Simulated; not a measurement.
**What each rung costs, and what it gives**

The pair of NH$_{4}$⁺ (SMILES [NH4+], atoms 1–5) and CH$_{2}$O$_{2}$ (SMILES OC=O, atoms 6–10), both closed shells, in one local arrangement (a lower one may exist), relaxed at PBE0-D4/def2-TZVP:

```xyz
10
angstrom
N 0.1471 -0.0319 -1.9534
H 1.1111 0.1584 -2.2272
H -0.1242 -0.9459 -2.3140
H -0.4578 0.6800 -2.3619
H 0.0743 -0.0097 -0.8826
O -0.0231 0.1643 2.8750
C -0.4020 -0.1403 1.6704
O 0.2050 0.1654 0.6608
H 0.8081 0.6680 2.8559
H -1.3384 -0.7085 1.6770
```

Interaction energies are counterpoise-corrected; the time is that of the whole pair.

Program: an electronic-structure code. Basis: as named in each row. Cores are frozen in the correlated methods. B3LYP uses VWN-RPA correlation. Extrapolation: Hartree–Fock as exp(−7.88 √X), correlation as X^−2.97.

Times are rough, for one single point on 4 threads of a shared host (AMD EPYC 7R43).

The estimate by CCSD(T) at an estimated basis limit (MP2 extrapolated from triple and quadruple zeta, plus CCSD(T) − MP2 in triple zeta) is -1.034 eV.

| method | basis | time (s) | interaction energy (eV) | method less estimate |
| --- | --- | --- | --- | --- |
| HF | STO-3G | under 1 | -1.097 | -0.063 |
| PBE-D4 | STO-3G | under 1 | -1.559 | -0.524 |
| SPW92 | def2-SVP | under 1 | -1.312 | -0.278 |
| B3LYP-D4 | 6-31G | under 1 | -1.154 | -0.120 |
| PBE-D4 | def2-SVP | under 1 | -1.145 | -0.110 |
| PBE0-D4 | def2-SVP | under 1 | -1.141 | -0.107 |
| PBE-D4 | def2-TZVPPD | 1 | -1.108 | -0.074 |
| wB97M-V | def2-SVP | 2 | -1.107 | -0.072 |
| revPBE-D4 | def2-TZVPPD | 2 | -1.059 | -0.025 |
| BLYP-D4 | def2-TZVPPD | 2 | -1.073 | -0.039 |
| HSE06-D4 | def2-TZVPPD | 2 | -1.111 | -0.077 |
| CCSD(T) | def2-SVP | 2 | -0.959 | 0.075 |
| PBE0-D4 | def2-TZVPPD | 2 | -1.112 | -0.078 |
| B3LYP-D4 | def2-TZVPPD | 2 | -1.094 | -0.059 |
| r2SCAN-D4 | def2-TZVPPD | 3 | -1.094 | -0.060 |
| wB97X-V | def2-TZVPPD | 4 | -1.067 | -0.033 |
| B2PLYP | def2-TZVPPD | 4 | -1.036 | -0.002 |
| wB97M-V | def2-TZVPPD | 5 | -1.065 | -0.030 |
| B97M-V | def2-TZVPPD | 5 | -1.068 | -0.034 |
| MP2 | def2-QZVPPD | 14 | -1.019 | 0.015 |
| CCSD(T) | def2-TZVPPD | 94 | -1.004 | 0.031 |

No T1 diagnostic of these runs exceeds 0.018.
